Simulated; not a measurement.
# Relative stability

The two ends of one reaction step of C2H4Cl2, closed shell (PBE0-D4/def2-TZVP).

A:

Cl1  (-1.518, -0.482, 2.390)
C2  (-0.080, 0.090, -0.993)
H3  (-0.529, -0.758, -1.496)
Cl4  (-0.863, 1.576, -1.346)
C5  (0.964, -0.013, -0.186)
H6  (1.402, 0.850, 0.301)
H7  (1.412, -0.984, -0.016)
H8  (-0.788, -0.279, 1.346)
(Å)

B:

```
8
angstrom
Cl -1.8046 -0.7862 0.7067
C -0.5923 -0.0192 -0.3425
H -0.6297 -0.5566 -1.2867
Cl -1.0637 1.6542 -0.7116
C 0.7699 -0.0636 0.2927
H 1.5021 0.3884 -0.3785
H 1.0512 -1.1005 0.4845
H 0.7671 0.4836 1.2354
```

Program: an electronic-structure code. Basis: def2-TZVPP. Cores are frozen in the correlated methods. B3LYP uses VWN-RPA correlation.

Which structure is lower at CCSD(T), and by how much? (An estimate is asked for; the value comes from the calculation.)

The calculation gives: B, by 15.96 kcal/mol (electronic energy, against the other). By their contacts, A is a complex of C₂H₃Cl (C=CCl) + HCl and B is C₂H₄Cl₂ (CC(Cl)Cl).

All methods give the same order:

```tsv
method	E(B) − E(A) (kcal/mol)
SPW92	-22.51
PBE-D4	-17.06
BLYP-D4	-12.72
r2SCAN-D4	-17.83
B97M-V	-16.49
PBE0-D4	-19.33
B3LYP-D4	-14.90
r2SCAN0-D4	-19.51
BHLYP-D4	-17.31
CAM-B3LYP-D4	-16.74
wB97X-V	-19.75
wB97M-V	-17.83
B2PLYP	-15.47
PBE-QIDH	-20.50
RPA on PBE	-16.02
HF	-14.56
MP2	-17.99
CCSD	-16.04
CCSD(T)	-15.96
```

No T1 diagnostic of these runs exceeds 0.010.

For scale, one of the runs: CCSD(T)/def2-TZVPP, 202 basis functions, launched by `dft run in.yaml --threads 4 --pin off --events-out ev --progress --plain --max-ram 9574MiB`. Time: 27 s of wall clock on 4 CPU threads of a Oxide Virtual Turin-like; the host was shared. Peak host memory: 2.4 GiB.
